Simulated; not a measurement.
Input file:

```yaml
crystal:
  periodic: [false, false, false]
  atoms:
    - {symbol: B, position_ang: [0.000000, 0.000000, 0.000000]}
    - {symbol: O, position_ang: [0.000000, 0.000000, 0.742576]}
basis:
  gaussian: {orbitals: 6-31G, point_charges: [{charge: 0.50, position_ang: [3.659, 0.596, -0.032]}]}
magnetization: {spin_polarized: false, initial_magnetization: 3}
correlation: {method: fic_mrcisd_q, electrons: all, active_space: {window: {electrons: 9, orbitals: 7}}}
accuracy: high
```

```sh
$ dft run in.yaml --threads 1 --pin off --events-out ev --progress --plain --max-ram 2393MiB
```

Task: How does this run end?

Result: Converged. The input was made wrong on purpose (coordinates in the wrong unit), so the run isn't a sound calculation of what was asked.
```
351 factors; integrals over basis functions are off by at most 2.8e-9 eV
mean field evaluation 1: about -2663.5308 eV, gradient 1.6e1 eV
mean field evaluation 2: about -2663.5659 eV, gradient 1.6e1 eV
mean field evaluation 4: about -2664.3839 eV, gradient 1.2e0 eV
mean field evaluation 8: about -2664.3878 eV, gradient 8.1e-4 eV
mean field evaluation 16: about -2664.3504 eV, gradient 1.3e0 eV
mean field evaluation 32: about -2664.1818 eV, gradient 2.7e-1 eV
mean field -2664.38783758 eV, -97.9144470440 hartree, gradient 4.4e-8 eV, S^2 3.750000; 5 other end points of the search recorded, 0 dependent functions left out
reference -2664.38783758 eV, -97.9144470440 hartree; 8, 5 occupied and 10, 13 virtual orbitals, 351 factors
state -2664.90261166 eV, -97.9333646427 hartree
contracted CI cycle   1: correlation 0.00000000 eV, 0.0000000000 hartree, residual 1.58e1 eV
contracted CI cycle   2: correlation -2.01986309 eV, -0.0742285993 hartree, residual 2.53e0 eV
contracted CI cycle   3: correlation -2.08614068 eV, -0.0766642560 hartree, residual 4.72e-1 eV
contracted CI cycle   4: correlation -2.08861842 eV, -0.0767553111 hartree, residual 9.70e-2 eV
contracted CI cycle   5: correlation -2.08873616 eV, -0.0767596380 hartree, residual 2.75e-2 eV
contracted CI cycle   6: correlation -2.08874591 eV, -0.0767599962 hartree, residual 8.87e-3 eV
contracted CI cycle   7: correlation -2.08874718 eV, -0.0767600432 hartree, residual 3.73e-3 eV
contracted CI cycle   8: correlation -2.08874738 eV, -0.0767600506 hartree, residual 1.32e-3 eV
contracted CI cycle   9: correlation -2.08874740 eV, -0.0767600513 hartree, residual 3.45e-4 eV
contracted CI cycle  10: correlation -2.08874740 eV, -0.0767600513 hartree, residual 7.60e-5 eV
contracted CI cycle  11: correlation -2.08874740 eV, -0.0767600513 hartree, residual 1.89e-5 eV
contracted CI cycle  12: correlation -2.08874740 eV, -0.0767600513 hartree, residual 4.56e-6 eV
state -2664.90261166 eV, -97.9333646427 hartree; corrected -2667.04185489 eV, -98.0119803814 hartree
Total energy: -2667.04185489 eV, -98.0119803814 hartree
```

The run behind this (2 atoms in its input) needed 1.1 s (wall time) on one thread of Arm Neoverse V1. The host was shared, and the program was a development build.
